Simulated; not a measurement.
Input (wB97M-V/def2-TZVPD):

Input:
```yaml
crystal:
  periodic: [false, false, false]
  atoms:
    - {symbol: Al, position_ang: [-0.00000000, 0.00000000, 0.00000000]}
    - {symbol: F, position_ang: [-0.00033933, 1.63398176, 0.02535082]}
    - {symbol: F, position_ang: [1.41503821, -0.81619414, -0.04509083]}
    - {symbol: F, position_ang: [-1.41469888, -0.81778762, 0.01974001]}
basis:
  gaussian:
    orbitals: def2-TZVPD
hamiltonian:
  xc: {name: wB97M-V}
total_charge: -1
magnetization: {spin_polarized: true, initial_magnetization: 1}
```

Output:

```
Functional definition: wB97M-V
integrals: 0.10 GiB planned
864 factors; their error is unknown
integrals: 0.13 GiB planned
237 factors; integrals over basis functions are off by at most 2.2e-5 eV
mean field: 1.20 GiB planned
mean field evaluation 1: about -14754.8853 eV, gradient 1.1e1 eV
mean field evaluation 2: about -14755.4038 eV, gradient 8.7e0 eV
mean field evaluation 4: about -14755.6147 eV, gradient 6.2e-1 eV
mean field evaluation 8: about -14755.6436 eV, gradient 6.3e-2 eV
mean field evaluation 16: about -14755.6437 eV, gradient 4.9e-5 eV
mean field -14755.64370109 eV, -542.2599042805 hartree, gradient 5.0e-5 eV, S^2 0.750526; 0 other end points of the search recorded, 0 dependent functions left out
reference -14755.64374094 eV, -542.2599057450 hartree; 21, 20 occupied and 142, 143 virtual orbitals, 864 factors
Total energy: -14755.64374094 eV, -542.2599057450 hartree
```

This state (charge -1, doublet) is run at the relaxed geometry of the species with charge 0 and multiplicity 1.
